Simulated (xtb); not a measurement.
Input for xtb: GFN2-xTB on SO, 2S+1 = 3, a point of a bond scan (R = 2.011 Å).

```
$ xtb mol.xyz --gfn 2 --sp --chrg 0 --uhf 2
2

S     -0.00000000    -0.00000000    -0.49664829
O      0.00000000     0.00000000     1.51477730
```

What total energy does the run end on?

-7.1201 hartree.
